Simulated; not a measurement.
The input, for the program:

```yaml
crystal:
  periodic: [false, false, false]
  atoms:
    - {symbol: Si, position_ang: [0.000000, -0.017428, 1.960295]}
    - {symbol: B, position_ang: [0.000000, -0.059434, 0.052180]}
    - {symbol: Si, position_ang: [0.000000, 0.091418, -1.905934]}
    - {symbol: H, position_ang: [0.000000, -1.424182, -2.074406]}
basis:
  gaussian: {orbitals: STO-3G}
magnetization: {spin_polarized: false, initial_magnetization: 2}
hamiltonian: {pseudopotentials: {relativity: none}}
correlation: {method: bccd, electrons: outside_noble_gas}
scf: {lower_state_search: full}
```

```sh
$ dft run in.yaml --threads 1 --pin off --events-out ev --progress --plain --max-ram 2393MiB
```

Log:

```
266 factors; integrals over basis functions are off by at most 9.2e-5 eV
mean field evaluation 1: about -16214.5942 eV, gradient 9.1e0 eV
mean field evaluation 2: about -16214.6146 eV, gradient 9.0e0 eV
mean field evaluation 4: about -16215.6429 eV, gradient 1.5e0 eV
mean field evaluation 8: about -16215.7398 eV, gradient 1.1e-1 eV
mean field evaluation 16: about -16215.6775 eV, gradient 7.6e-1 eV
mean field evaluation 32: about -16212.8369 eV, gradient 5.6e0 eV
mean field evaluation 64: about -16215.5615 eV, gradient 9.1e-1 eV
mean field evaluation 96: about -16212.8863 eV, gradient 2.6e0 eV
mean field evaluation 128: about -16159.0323 eV, gradient 5.5e1 eV
mean field evaluation 160: about -16215.7393 eV, gradient 1.5e-5 eV
...
mean field -16215.73932710 eV, -595.9174288481 hartree, gradient 4.1e-6 eV, S^2 2.000000; 24 other end points of the search recorded, 0 dependent functions left out
...
determinant -16215.73932710 eV, -595.9174288481 hartree, with singles and doubles -16219.21863744 eV, -596.0452911445 hartree
determinant -16214.15924651 eV, -595.8593619575 hartree, with singles and doubles -16217.60091359 eV, -595.9858408898 hartree
determinant -16213.67055980 eV, -595.8414030520 hartree, with singles and doubles -16218.37846687 eV, -596.0144154457 hartree
determinant -16213.58358269 eV, -595.8382067023 hartree, with singles and doubles -16218.41032957 eV, -596.0155863782 hartree
determinant -16213.48240274 eV, -595.8344884077 hartree, with singles and doubles -16218.10858980 eV, -596.0044976463 hartree
determinant -16213.47541640 eV, -595.8342316643 hartree, with singles and doubles -16218.36984242 eV, -596.0140985031 hartree
determinant -16213.43828165 eV, -595.8328669876 hartree, with singles and doubles -16218.37914170 eV, -596.0144402453 hartree
determinant -16213.28336634 eV, -595.8271739550 hartree, with singles and doubles -16217.52716732 eV, -595.9831307644 hartree
determinant -16212.96876673 eV, -595.8156126325 hartree, with singles and doubles -16217.53244917 eV, -595.9833248688 hartree
determinant -16212.70193047 eV, -595.8058065808 hartree, with singles and doubles -16215.38308796 eV, -595.9043373010 hartree
11 core orbitals not correlated: weight in the atoms' cores, before any rotation towards them, 1.000 or more for the frozen orbitals, at most 0.000 for the correlated occupied ones
reference -16215.73932710 eV, -595.9174288481 hartree; 7, 5 occupied and 6, 8 virtual orbitals, 266 factors
second order -2.31177056 eV of doubles, -0.02994714 eV of singles
...
cycle   5  -3.45970858 eV  change   -1.8e-3 eV  update   2.0e-3
cycle   6  -3.46026933 eV  change   -5.6e-4 eV  update   8.5e-4
cycle   7  -3.46042811 eV  change   -1.6e-4 eV  update   3.9e-4
cycle   8  -3.46038887 eV  change    3.9e-5 eV  update   2.3e-4
cycle   9  -3.46033721 eV  change    5.2e-5 eV  update   1.5e-4
cycle  10  -3.46032211 eV  change    1.5e-5 eV  update   9.1e-5
cycle  11  -3.46030621 eV  change    1.6e-5 eV  update   4.9e-5
cycle  12  -3.46030613 eV  change    8.4e-8 eV  update   3.2e-5
cycle  13  -3.46030354 eV  change    2.6e-6 eV  update   2.2e-5
cycle  14  -3.46030965 eV  change   -6.1e-6 eV  update   1.2e-5
Total energy: -16219.19963675 eV, -596.0445928822 hartree
```

The singles that turn the determinant into the Brueckner one have T1 = 0.059.

Ran on 1 thread of Arm Neoverse V2, shared host: 2.5 s wall, 0.19 GiB peak host memory.
